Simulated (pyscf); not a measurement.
Optimised with ωB97X-D3(BJ)/def2-SVP in PySCF.

### Question
Estimate the classical barrier height and the reaction energy of HO–B(F)–F + hydrogen (H₂) → F–BH–F + water (H₂O) at ωB97M-D3(BJ)/def2-TZVP. The step runs on the singlet surface, breaks B–O, H–H and forms B–H, H–O; take the separated reactants as zero.

### Answer
ΔE‡ = 46.7 kcal/mol, ΔE = +26.6 kcal/mol. Zero-point energy shifts the barrier by +3.3 kcal/mol. It is a four-centre exchange, with an imaginary mode of 1476i cm⁻¹. On the product side the descent ends in an adduct with a B–O contact (not fully relaxed), 8.0 kcal/mol under the separated species and 28.8 kcal/mol under the saddle at ωB97X-D3(BJ)/def2-TZVP. What is counted as broken (B–O) persists as a longer contact in the product adduct; parting that adduct is a step of its own. At the saddle there is also a short B–H contact that neither side keeps. This is the saddle that the search found; another between the same sides may lie lower.
